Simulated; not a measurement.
Spin states of [hydrogen isocyanide]+, started from a rough parent molecule geometry. Each multiplicity (2, 4) was relaxed separately from this start (or a copy with other small noise):

```xyz
3

C      1.0952     0.2230    -0.0103
N     -0.0545    -0.0286    -0.0047
H     -1.0408    -0.1943     0.0150
```

Charge 1. Energies are electronic, without zero-point terms. Only these multiplicities were tried. The multiplicity alone is fixed; the spatial state is the one that the search reached.

Task: What spin state does PBE/def2-TZVP (unrestricted) prefer here?

Result: Doublet < quartet. The doublet lies lowest; the quartet follows 119.7 kcal/mol above it.

```
state    ΔE (kcal/mol)  <S²>  point group     bonding  Hessian
-------  -------------  ----  -----------  ----------  -------
doublet            0.0  0.77          C∞v  same bonds  minimum
quartet          119.7  3.76           Cs  same bonds  minimum
```

- doublet: Bond lengths (Å): C1–N2 1.141, N2–H3 1.029; angles (°): C1–N2–H3 180.0.
- quartet: Distances (Å): C1–N2 1.357, N2–H3 1.059; angles (°): C1–N2–H3 118.2.
